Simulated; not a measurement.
# Ligand exchange: CH4 + C4H9NO → NH3 + C5H10O

Species: CH4 (methane) `C`, singlet; C4H9NO (butyramide) `CCCC(N)=O`, singlet; NH3 (ammonia) `N`, singlet; C5H10O (2-pentanone) `CCCC(C)=O`, singlet. The partners trade CH3 for NH2: H–CH3 and C–NH2 bonds give way to H–NH2 and C–CH3.

Shapes, held fixed at every level: PBE0-D4/def2-TZVP. Flexible molecules stand in one conformer, not always the lowest. Programs: an electronic-structure code. Electronic energies: no zero-point or thermal term.

```csv
level,kind,ΔE (kJ/mol),less CCSD(T)/CBS estimate
HF/def2-TZVPP,Hartree–Fock,+62.2,+13.5
PBE-D4/def2-TZVPP,GGA,+63.0,+14.3
B3LYP-D4/def2-TZVPP,global hybrid,+60.8,+12.1
PBE0-D4/def2-TZVPP,global hybrid,+61.7,+13.0
B2PLYP/def2-TZVPP,double hybrid,+60.7,+12.0
MP2/def2-TZVPP,perturbation theory,+52.5,+3.8
CCSD/def2-TZVPP,coupled cluster or CI,+50.3,+1.6
CCSD(T)/CBS estimate,coupled cluster or CI,+48.7,0.0
```

The highest level, CCSD(T)/CBS estimate, gives ΔE = +48.7 kJ/mol; the levels span +48.7 to +63.0. The column of differences is taken from that level and isn't an error. No measured value is set beside it here. The CBS estimate extrapolates MP2 from def2-TZVPP and def2-QZVPP and adds CCSD(T) − MP2 in the triple-zeta set, cores frozen.

Cost: 23 of the runs behind this (inputs of 4 to 16 atoms) took 0.25 s to 2 min of wall time each (median 2.9 s), on 2 threads of AMD EPYC 7R13 (where recorded), plus one NVIDIA H100 GPU for 11 of the runs. Some hosts and some GPUs were shared, and the program was a development build.
